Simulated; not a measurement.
We consider chalcopyrite CuGaS2, described by revPBE (PAW).

Settings: plane-wave cutoff 520 eV, 10×10×10 k mesh, Fermi–Dirac smearing 0.01 eV, no spin polarisation, scalar-relativistic PAW data made under PBE.

On both sides of the equilibrium volume: at 19.273 Å³/atom the pressure is 1.47 GPa and the direct gap at Γ 0.698 eV; at 20.060 Å³/atom they are -1.28 GPa and 0.513 eV. The fitted bulk modulus is 68.6 GPa.

Task: Work out the volume deformation potential of this gap and its pressure coefficient, in two ways.

Result: a_V = dE_g/d ln V = (0.513 − 0.698)/ln(20.060/19.273) = -4.62 eV. Since dP = −B d ln V, dE_g/dP = −a_V/B = 67 meV/GPa. Straight from the pressures: (0.698 − 0.513)/(1.47 − (-1.28)) = 67 meV/GPa. At this level and over this range the gap at Γ widens under pressure.

Spin–orbit coupling is not included.

The program is an electronic-structure code.
